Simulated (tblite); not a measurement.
Compound: C₂HClN₂O.
InChI=1S/C2HClN2O/c3-2-4-1-6-5-2/h1H

Level: GFN2-xTB in tblite, geometry and Hessian alike; calculated harmonic values, unscaled, isolated species. Errors from tens to a few hundred cm⁻¹ against measured bands are possible.

Harmonic wavenumbers (cm⁻¹): 255.7, 291.3, 486.9, 628.6, 697.6, 840.6, 934.3, 988.3, 1032.2, 1074.4, 1178.0, 1261.1, 1411.3, 1531.9, 3185.3.

A = 10377, B = 2226, C = 1833 MHz; mass 103.978 u (most abundant isotopes); point group Cs, symmetry number 1.

Question: What is the zero-point energy?

Answer: ½Σν̃ = 7899 cm⁻¹ = 22.58 kcal/mol.

Question: Give the ideal-gas entropy at 500 K and 1 bar in the rigid-rotor, harmonic-oscillator model (classical rotation).

Answer: Translation 42.43, rotation 27.97, vibration 11.80: S = 82.2 cal/(mol K).

Question: And Cp and H(500 K) − H(0)?

Answer: Cp = 24.39 cal/(mol K), of which vibrations give 16.44 (their classical limit is 15 R = 29.8); H(500 K) − H(0) = 7.65 kcal/mol without the zero-point energy, 3.68 from vibrations.

Question: What must be added to the electronic energy to get the Gibbs energy at 500 K and 1 bar?

Answer: ZPE + [H(500 K) − H(0)] − T·S = 22.58 + 7.65 − 41.10 = -10.87 kcal/mol.

Question: Which modes carry the vibrational entropy at 500 K?

Answer: 255.7 cm⁻¹: 2.64; 291.3 cm⁻¹: 2.40; 486.9 cm⁻¹: 1.47; 628.6 cm⁻¹: 1.06; 697.6 cm⁻¹: 0.91; 840.6 cm⁻¹: 0.66 cal/(mol K); the other 9 give 2.67 together.

Question: How do the functions run with temperature in this model?

Answer: 
```
 T (K)  S (cal/(mol K))  Cp (cal/(mol K))  H − H(0) (kcal/mol)  G − H(0) (kcal/mol)  ln q(vib)
   150             62.1              11.1                 1.34                -7.98       0.17
   250             68.7              15.0                 2.64               -14.53       0.60
298.15             71.5              17.1                 3.41               -17.91       0.87
   400             77.1              21.2                 5.37               -25.48       1.52
   600             86.9              26.9                10.22               -41.91       2.99
   900             98.7              31.3                19.03               -69.82       5.26
```

q(vib) and H(0) count from the zero-point level.

Hindered rotation and anharmonicity are outside this model.
